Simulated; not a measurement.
H₆Si₂, triplet, at the geometry of the source list (a higher spin typed on purpose: for a closed-shell molecule this is an excited state); CAM-B3LYP/6-31G* in the program.

Input for the program:
Input:
```yaml
crystal:
  periodic: [false, false, false]
  atoms:
    - {symbol: Si, position_ang: [-1.14690000, 0.11660000, -0.01720000]}
    - {symbol: Si, position_ang: [1.14690000, -0.11660000, 0.01720000]}
    - {symbol: H, position_ang: [-1.78900000, -0.78290000, -0.98080000]}
    - {symbol: H, position_ang: [-1.56870000, 1.47340000, -0.37910000]}
    - {symbol: H, position_ang: [-1.76070000, -0.17030000, 1.28310000]}
    - {symbol: H, position_ang: [1.56870000, -1.47340000, 0.37910000]}
    - {symbol: H, position_ang: [1.78900000, 0.78290000, 0.98080000]}
    - {symbol: H, position_ang: [1.76070000, 0.17030000, -1.28310000]}
basis:
  gaussian:
    orbitals: 6-31G*
hamiltonian:
  xc: cam_b3lyp
magnetization: {spin_polarized: true, initial_magnetization: 2}
scf: {lower_state_search: light}
```

Output, abridged:

```
Functional definition: CAM-B3LYP
522 factors; integrals over basis functions are off by at most 1.0e-3 eV
218 factors; integrals over basis functions are off by at most 4.3e-6 eV
mean field evaluation 1: about -15843.9177 eV, gradient 5.5e0 eV
mean field evaluation 2: about -15844.1772 eV, gradient 1.6e0 eV
mean field evaluation 4: about -15844.2058 eV, gradient 7.5e-1 eV
mean field evaluation 8: about -15844.3657 eV, gradient 8.7e-2 eV
mean field evaluation 16: about -15844.3669 eV, gradient 8.0e-3 eV
mean field evaluation 32: about -15844.3670 eV, gradient 2.2e-3 eV
mean field evaluation 64: about -15844.3668 eV, gradient 2.2e-6 eV
mean field evaluation 96: about -15844.3670 eV, gradient 2.3e-6 eV
mean field -15844.36699414 eV, -582.2697473371 hartree, gradient 2.3e-6 eV, S^2 2.005198; 6 other end points of the search recorded, 0 dependent functions left out
reference -15844.36712306 eV, -582.2697520745 hartree; 18, 16 occupied and 32, 34 virtual orbitals, 522 factors
Total energy: -15844.36712306 eV, -582.2697520745 hartree
```
